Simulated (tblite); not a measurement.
Write Cartesian coordinates for `CCC[N+](=O)[O-]` as optimised with GFN2-xTB.

```
atom  x, y, z in Å
C1    -1.439    0.462    0.186
C2    -0.503   -0.733    0.055
C3     0.817   -0.358   -0.630
N4     1.605    0.475    0.293
O5     2.251   -0.101    1.135
O6     1.529    1.673    0.169
H7    -2.334    0.177    0.730
H8    -1.734    0.825   -0.796
H9    -0.960    1.279    0.720
H10   -0.984   -1.513   -0.537
H11   -0.280   -1.149    1.039
H12    0.629    0.219   -1.537
H13    1.398   -1.256   -0.845
```

Any rigid rotation of these coordinates is as good. Atoms count from 1 in this order. Of the pairs four or more bonds apart, O6···H9 is among the closest relative to their van der Waals radii: 2.58 Å, 95 % of the sum of Bondi's values. N4 (nitro nitrogen) is planar (angles 125.4°, 117.6° and 117.0°, sum 360.0°, 0.01 Å off the plane of its three neighbours).

Bonds between heavy atoms (Å): C1–C2 1.523, C2–C3 1.533, C3–N4 1.472, N4=O5 1.207, N4–O6 1.207.

Computed geometry: GFN2-xTB, gas phase.

Point group: C1 (no symmetry element, even within 0.4 Å). Its lowest GFN2-xTB frequency is 7i cm⁻¹, too small to tell a flat minimum from a shallow saddle. One conformer, not necessarily the lowest (C1–C2–C3–N4 71°, C2–C3–N4–O5 82°).

Time and hardware: the GFN2-xTB harmonic vibrations run behind this (13 atoms in its input) took 0.19 s of wall time on one thread of Intel Xeon 6975P-C, with a peak memory of 0.18 GiB. The host was shared with other jobs, which can slow a run.
